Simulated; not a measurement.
System: bcc V. Method: HSE06 (plane waves, PAW).

An unreconstructed slab of the (111) face, with its geometry taken from r²SCAN and not relaxed again under HSE06 (forces of up to 0.72 eV/Å remain), has 12 atoms, two equal faces of 15.422 Å² each and an energy of -34924.7545 eV. A bulk cell of 3 atoms with the same orientation and in-plane k mesh has -8732.5718 eV. Energies are extrapolated to zero smearing.

Settings: plane-wave cutoff 500 eV, 12×12×1 k mesh (along the axes of the cell as run), Fermi–Dirac smearing 0.1 eV, no spin polarization, scalar-relativistic PAW data made under PBE.

Worked out: γ = (E_slab − N E_bulk per atom)/2A = [-34924.7545 − 12 × (-8732.5718/3)]/(2 × 15.422) = 0.1794 eV/Å². With 16.022 J/m² per eV/Å² this is 2.87 J/m², or 2.77 eV per surface cell and face.

Note: exact exchange on metals is sensitive to the k mesh and can open a false gap; the run warned that its exchange threshold was loose for the stress.
